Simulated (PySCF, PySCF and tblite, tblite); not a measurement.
# C₃H₉N: conformers and averaged spectra, part 4 of 4

PySCF and tblite. Atoms count from 0.

## (20) Shieldings, conformer 3: PBE0/pcSseg-1 in methanol

The job: settings as JSON, then the geometry in Å.

```
{"job": {"xc": "PBE0", "basis": "pcSseg-1", "solvent": "methanol", "kind": "nmr", "pop": false}, "charge": 0, "multiplicity": 1}
C     -1.539296    -0.417332     0.478388
C     -0.664820     0.669863    -0.124198
N      0.741185     0.481798     0.164786
C      1.373327    -0.592036    -0.560151
H     -2.604863    -0.193883     0.318566
H     -1.354696    -0.498157     1.560262
H     -1.341186    -1.402094     0.028093
H     -0.964805     1.641368     0.301402
H     -0.870416     0.733577    -1.218545
H      1.240919     1.349303    -0.005875
H      0.972904    -1.566447    -0.238604
H      2.451740    -0.606580    -0.342286
H      1.248698    -0.537824    -1.665405
```

Standard output:

```text
coarse grid: 9904 points
cycle   1  E = -174.1913463225  dE =  1.593e-01  |g| = 3.436e-01  |ddm| = 2.875e+00
cycle   2  E = -174.1865111476  dE =  4.835e-03  |g| = 3.849e-01  |ddm| = 6.345e-01
cycle   3  E = -174.2223117164  dE = -3.580e-02  |g| = 3.487e-02  |ddm| = 3.360e-01
cycle   4  E = -174.2224855459  dE = -1.738e-04  |g| = 1.707e-02  |ddm| = 3.003e-02
cycle   5  E = -174.2225438418  dE = -5.830e-05  |g| = 3.675e-03  |ddm| = 1.369e-02
cycle   6  E = -174.2225467071  dE = -2.865e-06  |g| = 3.776e-04  |ddm| = 2.915e-03
final grid: 92968 points
cycle   7  E = -174.2443271848  dE = -2.574e-05  |g| = 7.327e-03  |ddm| = 2.004e-02
cycle   8  E = -174.2443234163  dE =  3.768e-06  |g| = 8.377e-03  |ddm| = 1.257e-02
cycle   9  E = -174.2443409975  dE = -1.758e-05  |g| = 3.921e-04  |ddm| = 6.630e-03
cycle  10  E = -174.2443410219  dE = -2.435e-08  |g| = 1.897e-04  |ddm| = 3.824e-04
cycle  11  E = -174.2443410289  dE = -7.054e-09  |g| = 2.830e-05  |ddm| = 1.351e-04
cycle  12  E = -174.2443410291  dE = -1.660e-10  |g| = 6.559e-06  |ddm| = 3.077e-05
converged SCF energy = -174.2443410291

GIAO shielding tensors (ppm)
atom      isotropic    diamagn.    paramagn.     s11        s22        s33       span
  0 C      169.515     247.535     -78.021    149.225    172.835    186.483     37.258
  1 C      137.873     244.778    -106.904    113.373    131.813    168.434     55.061
  2 N      226.682     319.619     -92.938    196.019    207.352    276.674     80.655
  3 C      149.757     245.350     -95.593    117.474    147.125    184.671     67.197
  4 H       30.261      28.483       1.778     26.279     27.479     37.026     10.747
  5 H       30.559      29.522       1.037     27.016     28.019     36.642      9.626
  6 H       29.842      30.168      -0.326     25.393     29.396     34.737      9.344
  7 H       28.488      29.925      -1.438     23.535     27.731     34.197     10.662
  8 H       28.863      30.345      -1.483     23.790     28.594     34.205     10.415
  9 H       30.664      32.588      -1.923     21.067     29.509     41.417     20.350
 10 H       28.781      30.038      -1.258     24.248     27.776     34.317     10.069
 11 H       28.675      28.468       0.207     24.374     26.519     35.131     10.757
 12 H       29.291      29.205       0.087     25.235     26.709     35.930     10.695
```

Wall time 6.2 s (1 thread of Arm Neoverse V1, shared host); peak memory 0.61 GiB.

Key values: HOMO -6.35 eV, LUMO 1.65 eV; dipole 1.29 D.

## (21) Single-point energy, conformer 3: LC-wPBE/def2-SVPD in methanol

Changed since step 20:

```diff
@@ -1,2 +1,2 @@
-{"job": {"xc": "PBE0", "basis": "pcSseg-1", "solvent": "methanol", "kind": "nmr", "pop": false}, "charge": 0, "multiplicity": 1}
+{"job": {"xc": "LC-wPBE", "basis": "def2-SVPD", "solvent": "methanol", "kind": "sp"}, "charge": 0, "multiplicity": 1}
 C     -1.539296    -0.417332     0.478388
```

Standard output:

```text
coarse grid: 9904 points
cycle   1  E = -174.2227706774  dE =  3.089e-01  |g| = 2.523e-01  |ddm| = 4.184e+00
cycle   2  E = -174.2369546083  dE = -1.418e-02  |g| = 1.544e-01  |ddm| = 1.158e+00
cycle   3  E = -174.2415833371  dE = -4.629e-03  |g| = 3.999e-02  |ddm| = 2.754e-01
cycle   4  E = -174.2420249450  dE = -4.416e-04  |g| = 9.671e-03  |ddm| = 2.185e-01
cycle   5  E = -174.2420603391  dE = -3.539e-05  |g| = 3.257e-03  |ddm| = 8.204e-02
cycle   6  E = -174.2420658388  dE = -5.500e-06  |g| = 1.030e-03  |ddm| = 4.387e-02
final grid: 92968 points
cycle   7  E = -174.2687014551  dE = -2.343e-05  |g| = 3.830e-03  |ddm| = 4.693e-02
cycle   8  E = -174.2687038396  dE = -2.385e-06  |g| = 2.771e-03  |ddm| = 1.140e-02
cycle   9  E = -174.2687056974  dE = -1.858e-06  |g| = 2.887e-04  |ddm| = 6.035e-03
cycle  10  E = -174.2687057139  dE = -1.649e-08  |g| = 1.700e-04  |ddm| = 9.611e-04
cycle  11  E = -174.2687057227  dE = -8.804e-09  |g| = 2.909e-05  |ddm| = 8.414e-04
cycle  12  E = -174.2687057236  dE = -8.417e-10  |g| = 8.381e-06  |ddm| = 3.323e-04
converged SCF energy = -174.2687057236
```

It took 5.6 s on 1 thread of Arm Neoverse V1, shared host; peak memory 0.74 GiB.

In short: HOMO -9.21 eV, LUMO 2.69 eV; dipole 1.44 D.

## (22) Averages: properties at PBE0/pcSseg-1 in methanol

The job: settings as JSON, then the geometry in Å.

```
{"job": {"study": "conf", "smiles": "CCNC", "search": {"seed": 1178, "n_embed": 60, "ff_keep": 14, "window": 2.5, "nmax": 4, "temps": [100, 180, 298.15, 320, 600], "t_ref": 298.15, "order": 0.002, "w0": 100.0, "geom": true}, "level": {"nmr": {"xc": "PBE0", "basis": "pcSseg-1", "solvent": "methanol"}, "sp": {"xc": "LC-wPBE", "basis": "def2-SVPD", "solvent": "methanol"}, "change": "PBE0/pcSseg-1; solvent methanol; energies LC-wPBE/def2-SVPD", "top": 4}, "kind": "conf"}, "charge": 0, "multiplicity": 1}
C     -1.785158     0.060917     0.142407
C     -0.370094     0.427100    -0.259246
N      0.586138    -0.528721     0.246821
C      1.954340    -0.224339    -0.081744
H     -2.516013     0.761207    -0.288237
H     -1.907507     0.088106     1.237964
H     -2.030242    -0.956532    -0.197007
H     -0.149087     1.472099     0.062745
H     -0.290750     0.436857    -1.361383
H      0.478723    -0.617974     1.254940
H      2.298928     0.781848     0.247588
H      2.095775    -0.268398    -1.174614
H      2.627695    -0.973417     0.361801
```

Standard output:

```text
conformer  sym    E(xTB)   E(DFT)   G(298.15 K)  weight  dipole/D
    1     C1      0.120    0.000    0.000   0.6649    1.419
    2     C1      0.000    0.900    1.032   0.1165    1.417
    3     C1      1.050    0.595    0.659   0.2186    1.441

mean shielding (ppm) by class
class atoms           100 K      180 K   298.15 K      320 K      600 K
  0 C  0            167.406    167.785    168.257     168.32    168.775
  1 C  1            136.061    136.338    136.661    136.703    136.996
  2 N  2            221.626    222.473    223.499    223.635    224.603
  3 C  3            146.658    147.132    147.685    147.757    148.259
  4 H  4,5,6         30.138     30.152     30.169     30.172     30.188
  5 H  7,8           28.876     28.845     28.809     28.805     28.772
  6 H  9             31.463      31.38     31.303     31.295     31.244
  7 H  10,11,12      28.794     28.808     28.823     28.824     28.835
```

Against the first level, at 298 K (shifts, ppm; largest changes first):

```
        atoms  PBE0/pcSseg-1 in chloroform  PBE0/pcSseg-1 in methanol  change
           N2                         45.7                       45.0    -0.7
           H9                        -0.25                      -0.06   +0.19
           C1                         48.7                       48.8    +0.1
           C0                         17.1                       17.2    +0.1
           C3                         37.7                       37.8    +0.0
       H7, H8                         2.42                       2.43   +0.01
   H4, H5, H6                         1.07                       1.07   -0.00
H10, H11, H12                         2.42                       2.42   -0.00
```

Weights: from PBE0/def2-SVP in chloroform energies 1: 68 %, 2: 13 %, 3: 18 %; from LC-wPBE/def2-SVPD in methanol energies 1: 66 %, 2: 12 %, 3: 22 % (with a dispersion term where the level has one and the same thermal terms, so they don't follow from the SCF energies alone).

## (23) Results

This closing draws on all 4 parts.

| quantity | value |
| --- | --- |
| conformers | 3; the first in weight is no. 1 (C1), 68 % at 298 K |
| root-mean-square dipole | 1.06 D |
| averaged ¹³C shifts (PBE0/pcSseg-1 in chloroform) | 48.7, 37.7, 17.1 ppm |
| averaged ¹H shifts (PBE0/pcSseg-1 in chloroform) | 2.42, 2.42, 1.07, -0.25 ppm |

In words: Conformer 1 leads with 68 % at 298 K, and its share goes from 97 % at 100 K to 51 % at 600 K. xTB puts no. 2 lowest, DFT no. 1. Among conformers over 5 %, H9 differs by 0.84 ppm, while the average moves by 0.22 ppm from 100 to 600 K. Against 2 measured ¹³C shifts the average misses by 2.8 ppm, the leading conformer alone by 3.6 ppm. Vibration is missing from the shifts, so part of that gap is not the functional's. Among vicinal couplings, C0–H9 differs most between the conformers listed (1.9 for no. 1, 9.0 for no. 3, 1.6 for no. 2; average 3.2 Hz). Protons on O, N, S or Se exchange and bind to solvent, so their values hold for the lone molecule only. Between PBE0/pcSseg-1 in chloroform and PBE0/pcSseg-1 in methanol, N2 changes most, by 0.7 ppm; the energies behind both averages, dispersion terms included where typed, rank the same conformer first.
